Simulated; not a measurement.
Spin states of hydrogen peroxide, started from a rough parent molecule geometry. Each multiplicity (1, 3) was relaxed separately, from its own PBE0/def2-TZVP geometry; that of the singlet:

```xyz
4

O     -0.6475    -0.2648     0.2928
O      0.6538    -0.2530    -0.2894
H     -1.1462     0.2428    -0.3587
H      1.1400     0.2751     0.3552
```

Charge 0. Energies are electronic, without zero-point terms. Runs at multiplicity 5 are not shown (unconverged, doubtful or too high), so this orders the listed states alone. The multiplicity alone is fixed; the spatial state is the one that the search reached.

Results with frozen-core CCSD(T)/def2-TZVP (unrestricted):

```
state    ΔE (kcal/mol)  <S²> of the reference  point group                                                      bonding  Hessian
-------  -------------  ---------------------  -----------  -----------------------------------------------------------  -------
singlet            0.0                   0.00           C2                                                   same bonds  minimum
triplet           47.7                   2.01           Cs  complex of HO + HO (closest contact O···H 2.1 Å), [OH].[OH]  minimum
```

- singlet: Distances (Å): O1–O2 1.458, O1–H3 0.969, O2–H4 0.969; angles (°): O2–O1–H3 99.7, O1–O2–H4 99.7.
- triplet: Bonds (Å): O1–H3 0.977, O2–H4 0.978; closest contact between the pieces: O1···H4 2.08.

triplet: Which piece holds the spin is not read from the run.
